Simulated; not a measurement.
A run for the program: R-wB97M-V/def2-TZVPPD on H2S (SMILES S) with ghost functions, monomers drawn apart or pushed together. Files ending in .json are basis or fitting sets from the Basis Set Exchange.

Input:
```yaml
crystal:
  periodic: [false, false, false]
  atoms:
    - {symbol: S, position_ang: [0.21904765, 0.02306503, -0.80221055]}
    - {symbol: H, position_ang: [0.31103920, -0.04992053, 0.53737774]}
    - {symbol: H, position_ang: [-0.01054650, -1.29399874, -0.92292390]}
basis:
  gaussian:
    orbitals: def2-TZVPPD.json
    ghost_atoms:
      - {symbol: C, position_ang: [0.56159647, -0.10400356, 3.80913881]}
      - {symbol: N, position_ang: [0.46037743, -0.15867397, 2.66971992]}
      - {symbol: H, position_ang: [0.65555110, -0.05340039, 4.87082660]}
hamiltonian:
  xc: {name: wB97M-V}
scf: {lower_state_search: off}
```

The head of its log:

```
WARN dft: RAYON_NUM_THREADS=2 ignored (pool sized by the plan → 2); use --threads N
Functional definition: wB97M-V
these checks for a lower state are left out or cut short: stability, starts, cluster_reference, orbital_swaps, neighbouring_geometries, increment
integrals: 0.09 GiB planned
821 factors; their error is unknown
integrals: 0.13 GiB planned
218 factors; integrals over basis functions are off by at most 7.3e-5 eV
mean field: 0.79 GiB planned
mean field evaluation 1: about -10867.1480 eV, gradient 1.0e1 eV
mean field evaluation 2: about -10867.4392 eV, gradient 6.8e0 eV
```

Task: What total energy does the run end on?

Result: -399.3749 hartree.
